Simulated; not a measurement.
input.yaml

```yaml
crystal:
  periodic: [false, false, false]
  atoms:
    - { symbol: B, position_ang: [0.395054, -0.03396, -0.013502] }
    - { symbol: "N", position_ang: [0.632959, -0.082029, 1.438502] }
    - { symbol: H, position_ang: [-0.061662, -0.296018, 2.145633] }
    - { symbol: H, position_ang: [1.550643, 0.124253, 1.813229] }
    - { symbol: H, position_ang: [1.331806, 0.252156, -0.694731] }
    - { symbol: O, position_ang: [-0.798922, -0.292304, -0.610947] }
    - { symbol: H, position_ang: [-1.508077, -0.518798, 0.002916] }
basis:
  gaussian: { orbitals: def2-SVP }
hamiltonian:
  xc: b3lyp
  dispersion: d4
relax:
  f_tol: 0.03
  max_steps: 50
```

Launched with:

```bash
$ dft run input.yaml --threads 1 --pin off --max-ram 2048MiB --backend cpu --events-out ev --progress --plain --runs-dir out
```

Hardware: 1 thread of Arm Neoverse V2, with other jobs on the host.

Task: Roughly how long does this run take, and how much memory?

Result: 7.5 s, with a peak of 0.13 GiB, for 5 ionic steps.
